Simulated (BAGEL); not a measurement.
# [CH3]− (SMILES [CH3-]) at B3LYP/cc-pVTZ (density fitting with cc-pvqz-jkfit)

What is the energy change on altering one bond length of [CH3]− at B3LYP/cc-pVTZ (density fitting with cc-pvqz-jkfit)? 

Program for the calculation: BAGEL 1.2.2.

## 1. Starting point

[CH3]− has 4 atoms, charge -1, and is taken as a singlet. SMILES: `[CH3-]`. The coordinates come from a PBE0-D4/def2-TZVPD relaxation.

Bond lengths: C1–H2 1.111 Å, C1–H3 1.111 Å, C1–H4 1.111 Å. Angles: H2–C1–H3 104.7°, H2–C1–H4 104.7°, H3–C1–H4 104.7°.

## 2. A single-point energy at B3LYP/cc-pVTZ (density fitting with cc-pvqz-jkfit)

Input file input.json:

```json
{ "bagel": [

{
  "title": "molecule",
  "basis": "cc-pvtz.json",
  "df_basis": "cc-pvqz-jkfit",
  "angstrom": "true",
  "geometry": [
    { "atom": "C", "xyz": [   -0.146350,   -0.155270,    0.261210 ] },
    { "atom": "H", "xyz": [    0.134550,    0.900100,    0.465250 ] },
    { "atom": "H", "xyz": [   -0.783290,   -0.107350,   -0.647820 ] },
    { "atom": "H", "xyz": [    0.795090,   -0.637480,   -0.078660 ] }
  ]
},
{
  "title": "ks",
  "xc_func": "b3lyp",
  "charge": -1
},
{
  "title": "print",
  "file": "orbitals.molden",
  "orbitals": "true"
}

]}
```

The basis set cc-pVTZ is read from a file made from the Basis Set Exchange's data (not shown).

Started as:

```console
BAGEL_NUM_THREADS=1 BAGEL input.json > input.out
```

Output:

```text
* using 1 threads per process

  ===============================================================
  ===============================================================

  *** Geometry ***

  { "atom" : "C", "xyz" : [     -0.276561,     -0.293418,      0.493615 ] },
  { "atom" : "H", "xyz" : [      0.254263,      1.700942,      0.879195 ] },
  { "atom" : "H", "xyz" : [     -1.480204,     -0.202862,     -1.224202 ] },
  { "atom" : "H", "xyz" : [      1.502502,     -1.204663,     -0.148646 ] },

  Number of auxiliary basis functions:      259

  Since a DF basis is specified, we compute 2- and 3-index integrals:
    o Being stored without compression. Storage requirement is 0.011 GB

  Number of basis functions:       72
  Number of electrons      :        9

    * METHOD: MOLECULE                             0.05

  *** Kohn-Sham DFT ***

    * Removing 4811 points whose weight is below 1.00e-10
    * Grid points: 54813

  === Nuclear Repulsion ===
     9.4756652257

       - DIIS with orbital gradients will be used.

  === KS iteration (b3lyp / cc-pvtz.json) ===
      0        -26.48869833          0.13284056           0.09
      1        -34.36679850          0.11976686           0.08
      2        -34.70707618          0.12955718           0.07
      3        -39.78654306          0.01451193           0.07
      4        -39.83188934          0.00756657           0.07
      5        -39.83944366          0.00358734           0.07
      6        -39.84094323          0.00171091           0.07
      7        -39.84138412          0.00044987           0.07
      8        -39.84141386          0.00004440           0.07
      9        -39.84141413          0.00000644           0.07
     10        -39.84141414          0.00000029           0.07
     11        -39.84141414          0.00000010           0.07
     12        -39.84141414          0.00000003           0.07
     13        -39.84141414          0.00000000           0.07
    * SCF iteration converged.

    * Permanent dipole moment:
           (   -0.274573,    -0.291329,     0.490101) a.u.

    * METHOD: KS                                   1.21

    * METHOD: PRINT                                0.01

  ===============================================================
```

Run time: 1.4 s. Hardware: 1 thread of Arm Neoverse V2, shared host; peak memory 0.2 GiB.

## 3. The distorted shape

Input file input.json:

```json
{ "bagel" : [

{
  "title" : "molecule",
  "basis" : "cc-pvtz.json",
  "df_basis" : "cc-pvqz-jkfit",
  "angstrom" : true,
  "geometry" : [
    { "atom" : "C", "xyz" : [       0.617976,      -0.212774,       1.352043 ] },
    { "atom" : "H", "xyz" : [       0.898876,       0.842596,       1.556083 ] },
    { "atom" : "H", "xyz" : [      -0.783290,      -0.107350,      -0.647820 ] },
    { "atom" : "H", "xyz" : [       1.559416,      -0.694984,       1.012173 ] }
  ]
},

{ "title" : "ks", "xc_func" : "b3lyp", "charge" : -1 },

{ "title" : "print", "file" : "orbitals.molden", "orbitals" : true }

]}
```

The basis set cc-pVTZ is read from a file made from the Basis Set Exchange's data (not shown).

Started as:

```console
BAGEL_NUM_THREADS=1 BAGEL input.json > input.out
```

Output:

```text
* using 1 threads per process

  ===============================================================
  ===============================================================

  *** Geometry ***

  { "atom" : "C", "xyz" : [      1.167805,     -0.402085,      2.554991 ] },
  { "atom" : "H", "xyz" : [      1.698629,      1.592276,      2.940571 ] },
  { "atom" : "H", "xyz" : [     -1.480204,     -0.202862,     -1.224202 ] },
  { "atom" : "H", "xyz" : [      2.946869,     -1.313329,      1.912730 ] },

  Number of auxiliary basis functions:      259

  Since a DF basis is specified, we compute 2- and 3-index integrals:
    o Being stored without compression. Storage requirement is 0.011 GB

  Number of basis functions:       72
  Number of electrons      :        9

    * METHOD: MOLECULE                             0.05

  *** Kohn-Sham DFT ***

    * Removing 3738 points whose weight is below 1.00e-10
    * Grid points: 55886

  === Nuclear Repulsion ===
     7.6765031903

       - DIIS with orbital gradients will be used.

  === KS iteration (b3lyp / cc-pvtz.json) ===
      0        -25.79537673          0.11486932           0.09
      1        -32.92773242          0.08196066           0.08
      2        -33.39895376          0.11601547           0.07
      3        -38.64160109          0.05321748           0.07
      4        -38.83064947          0.05641108           0.07
      5        -38.79535339          0.05839073           0.07
      6        -39.70295155          0.00722746           0.07
      7        -39.54976264          0.02881919           0.07
      8        -39.71844023          0.00424192           0.07
      9        -39.72254342          0.00089977           0.07
     10        -39.72274984          0.00012710           0.08
     11        -39.72275467          0.00002296           0.08
     12        -39.72275479          0.00000621           0.08
     13        -39.72275480          0.00000170           0.08
     14        -39.72275480          0.00000049           0.07
     15        -39.72275480          0.00000007           0.07
     16        -39.72275480          0.00000003           0.08
     17        -39.72275480          0.00000000           0.07
    * SCF iteration converged.

    * Permanent dipole moment:
           (   -1.585543,    -0.246683,    -1.228245) a.u.

    * METHOD: KS                                   1.54

    * METHOD: PRINT                                0.01

  ===============================================================
```

Run time: 1.8 s. Hardware: 1 thread of Arm Neoverse V2, shared host; peak memory 0.2 GiB.

## 4. What came out

Level: B3LYP/cc-pVTZ (density fitting with cc-pvqz-jkfit).

| quantity | value |
| --- | --- |
| first shape: total energy | -39.84141 Eh |
| first shape: HOMO energy | 2.74 eV |
| first shape: LUMO energy | 7.08 eV |
| first shape: HOMO–LUMO gap (to an unbound level, set by the basis) | 4.34 eV |
| distorted shape: total energy | -39.72275 Eh |
| distorted shape: HOMO energy | 0.85 eV |
| distorted shape: LUMO energy | 3.86 eV |
| distorted shape: HOMO–LUMO gap (to an unbound level, set by the basis) | 3.01 eV |
| energy change with the C1–H3 bond stretched from 1.111 to 2.444 Å | 3.229 eV |

In words: With the C1–H3 bond stretched from 1.111 to 2.444 Å the energy rises by 3.23 eV (312 kJ/mol). The first shape isn't relaxed at this level, so the change isn't measured from a minimum. The HOMO (first shape) lies at positive energy, 2.74 eV, from the functional's self-interaction, a short basis or an electron that isn't bound; only total energies against the neutral tell. The HOMO (distorted shape) lies at positive energy, 0.85 eV, from the functional's self-interaction, a short basis or an electron that isn't bound; only total energies against the neutral tell.
